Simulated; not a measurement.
CH4BO (`[BH]OC`) radical. Charge 0, multiplicity 2.

```csv
atom,x (Å),y (Å),z (Å)
B1,-1.6624,0.2266,-0.0974
O2,-0.5902,-0.2690,-0.6862
C3,0.7254,-0.1975,-0.1414
H4,-1.6598,0.7967,0.9669
H5,0.7218,0.3193,0.8213
H6,1.1027,-1.2130,-0.0161
H7,1.3625,0.3368,-0.8471
```

**Question.** What are the harmonic wavenumbers in cm⁻¹ at PBE0-D4/def2-TZVP (finite differences of forces, unscaled)? (Estimate.)

**Answer.** The program gave: 135, 366, 565, 950, 994, 1173, 1179, 1390, 1486, 1490, 1503, 2522, 3049, 3137, 3147.

**Question.** Is this a minimum?

**Answer.** Yes, all 15 modes are real.

**Question.** Give the ideal-gas thermochemistry at 298.15 K and 1 bar (rigid rotor, harmonic oscillator; point group Cs, symmetry number 1).

**Answer.** Zero-point energy 138.1 kJ/mol; H(298) − E = 151.5 kJ/mol; entropy 271.6 J/(mol·K), of which translation 155.7, rotation 89.8, vibration 20.3, electronic 5.8; G(298) − E = 70.5 kJ/mol.

**Question.** Rotational constants (cm⁻¹)?

**Answer.** 1.81, 0.382, 0.3354.

Wall times of runs on this molecule (7 atoms): PBE0-D4/def2-TZVP relaxation, 16 s; PBE0-D4/def2-TZVP vibrational analysis, 48 s. They ran on 2 threads (processor not recorded). The program was a development build.
